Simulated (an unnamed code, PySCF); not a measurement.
System: CBF₂O, charge 0, multiplicity 2. It need not be the lowest isomer of its formula. 
Structure (B3LYP-D3(BJ)/def2-TZVP (unnamed code) minimum search):
```xyz
5

O     -2.0990     0.3341     0.3707
C     -0.9725     0.1548     0.1717
B      0.4853    -0.0773    -0.0857
F      1.2261     0.9057    -0.5875
F      1.0184    -1.2630     0.1912
```
Charge 0, spin multiplicity 2.


Quantity: enthalpy of formation at 298 K (from the atomisation energy, B3LYP-D3(BJ)/def2-TZVP harmonic zero-point and thermal terms from PySCF, and the atoms' enthalpies of formation in the G2/97 table, which holds older values for B and Si; no spin-orbit terms, and no core term in the frozen-core levels), in kJ/mol. Correlated levels leave the core frozen unless marked. Open shells are spin-unrestricted. Spin-orbit coupling is left out. No relativistic terms. The coupled-cluster limit lacks core correlation, which all-electron functionals hold. CBS(X,Y): correlation extrapolated as X^-3; Hartree-Fock from the larger set. [CCSD(T)-MP2]/basis is that difference in the basis named.

```json
[
 {"level": "HF/6-31G", "program": "unnamed code", "enthalpy of formation at 298 K (kJ/mol)": "300.0"},
 {"level": "HF/cc-pVTZ", "program": "unnamed code", "enthalpy of formation at 298 K (kJ/mol)": "-9.6"},
 {"level": "revPBE/def2-TZVPD", "program": "unnamed code", "enthalpy of formation at 298 K (kJ/mol)": "-727.5"},
 {"level": "B3LYP-D3(BJ)/def2-TZVPD", "program": "unnamed code + dftd3", "enthalpy of formation at 298 K (kJ/mol)": "-718.0"}
]
```

What does RI-MP2/CBS(cc-pVTZ,cc-pVQZ)+[CCSD(T)-MP2]/cc-pVTZ (unnamed code) give?

-703.3 kJ/mol
